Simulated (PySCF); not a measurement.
Several molecules and their computed UV-vis stick spectra, shuffled. Method used: TDDFT CAM-B3LYP/def2-SVPD, vertical, gas phase, core orbitals frozen in the response (PySCF 2.14.0, density-fitted response routines). Geometries: GFN2-xTB; one conformer of each isolated species. Triplets are in the Tamm–Dancoff approximation. Ions are computed without counter-ions or solvent.

A. `C[NH2+]CCC(F)(F)F`
B. `C(Cl)C1=C[C@H](CCl)C1=O`
C. `COC=O`
D. `CO/C=P/C(C)=O`
E. `CNP1(=N)C=CC=C1`

Lowest singlet levels (six at most, fewer where fewer were computed) with oscillator strengths:

1. 6.02 eV (f 0.002); 8.16 eV (f 0.046); 8.44 eV (f 0.137); 8.66 eV (f 0.000); 8.70 eV (f 0.023); 9.09 eV (f 0.065); T1 5.46 eV
2. 9.88 eV (f 0.007); 10.48 eV (f 0.010); 10.60 eV (f 0.008); 10.87 eV (f 0.022); 11.01 eV (f 0.012); 11.20 eV (f 0.009); T1 9.65 eV
3. 3.37 eV (f 0.001); 4.32 eV (f 0.240); 5.06 eV (f 0.005); 5.58 eV (f 0.000); 5.92 eV (f 0.008); 6.06 eV (f 0.093); T1 2.31 eV
4. 3.46 eV (f 0.000); 4.56 eV (f 0.043); 5.04 eV (f 0.047); 5.13 eV (f 0.030); 6.37 eV (f 0.029); 6.70 eV (f 0.001); T1 2.54 eV
5. 3.99 eV (f 0.000); 5.77 eV (f 0.123); 6.08 eV (f 0.006); 6.31 eV (f 0.009); 6.43 eV (f 0.004); 6.52 eV (f 0.010); T1 3.57 eV

Problem. Match each spectrum to its molecule.

Solution. 1 = C, 2 = A, 3 = D, 4 = E, 5 = B.
- A: S1 at 9.88 eV, HOMO→LUMO (86%); Löwdin shares by element: HOMO carbon 36% or more, fluorine 29% or more (atoms not listed hold the other 35%); LUMO hydrogen 38% or more, nitrogen 14%, carbon 10% or more (atoms not listed hold the other 38%); HOMO -16.54 and LUMO -3.82 eV.
- B: S1 at 3.99 eV, HOMO→LUMO (87%); Löwdin shares by element: HOMO oxygen 48%, carbon 37% or more; LUMO carbon 63% or more, oxygen 14% (atoms not listed hold the other 23%); HOMO -9.04 and LUMO -0.86 eV.
- C: S1 at 6.02 eV, HOMO→LUMO (96%); Löwdin shares by element: HOMO oxygen 76%, carbon 13% or more, hydrogen 7% or more; LUMO oxygen 48%, carbon 39% or more, hydrogen 10% or more; HOMO -9.97 and LUMO 1.18 eV.
- D: S1 at 3.37 eV, HOMO-1→LUMO (91%); Löwdin shares by element: HOMO phosphorus 39%, carbon 30% or more, oxygen 19% or more; LUMO carbon 46% or more, phosphorus 20%, oxygen 11% or more (atoms not listed hold the other 22%); HOMO -7.85 and LUMO -0.78 eV; point group Cs, 1 of its 6 listed states under f = 0.0005.
- E: S1 at 3.46 eV, HOMO→LUMO (98%); Löwdin shares by element: HOMO nitrogen 54% or more, carbon 17% or more, phosphorus 12% (atoms not listed hold the other 18%); LUMO carbon 74% or more (atoms not listed hold the other 26%); HOMO -7.66 and LUMO -0.84 eV.
D and E have S1 within 0.10 eV of each other; their strongest listed levels stand at 4.32 eV (f 0.240) and 5.04 eV (f 0.047).

Time and hardware: 5 timed runs behind this (TDDFT CAM-B3LYP/def2-SVPD; inputs of 8 to 17 atoms) needed 7.8 s to 1.8 min of wall time each (median 54 s), on one thread of Intel Xeon 6975P-C or Intel Xeon Platinum 8259CL (where recorded). Some hosts were shared with other jobs, which can slow a run.
